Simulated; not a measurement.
Redistribution: C4H10O + C2H6S → C4H10S + C2H6O

Species: C4H10O (1-butanol) `CCCCO`, singlet; C2H6S (ethanethiol) `CCS`, singlet; C4H10S `CCCCS`, singlet; C2H6O (ethanol) `CCO`, singlet. The partners trade OH for SH; both sit on C, so the bond types are kept.

Shapes, held fixed at every level: PBE0-D4/def2-TZVP. Flexible molecules stand in one conformer, not always the lowest. Programs: an electronic-structure code. The zero-point and thermal change to 298 K, harmonic and unscaled (PBE0-D4/def2-TZVP), is -0.1 kJ/mol.

(1) Estimate the reaction enthalpy at 298 K.

Answers

(1) From tabulated heats of formation (Active Thermochemical Tables, CRC Handbook of Chemistry and Physics), ΔH(298 K) = -1.6 kJ/mol. All levels lie within 4 kJ/mol, near the uncertainty of the heats themselves, so they can't be ranked here. The CBS estimate extrapolates MP2 from def2-TZVPP and def2-QZVPP and adds CCSD(T) − MP2 in the triple-zeta set, cores frozen.

```tsv
level	kind	ΔH (kJ/mol)	computed − measured
HF/def2-TZVPP	Hartree–Fock	-0.9	+0.7
PBE0-D4/def2-TZVPP	global hybrid	-1.7	-0.1
wB97M-V/def2-TZVPP	range-separated hybrid	-1.4	+0.1
CCSD(T)/def2-SVP	coupled cluster or CI	-1.7	-0.1
CCSD/def2-SVP	coupled cluster or CI	-1.5	+0.1
CCSD(T)/def2-TZVPP	coupled cluster or CI	-1.9	-0.3
CCSD(T)/CBS estimate	coupled cluster or CI	-1.9	-0.4
```

Cost: 20 of the runs behind this (inputs of 9 to 15 atoms) took 1.1 s to 18 min of wall time each (median 13 s), on 2 to 4 threads of Arm Neoverse V1 or Intel Xeon Platinum 8259CL (where recorded). Some hosts were shared, and the program was a development build.
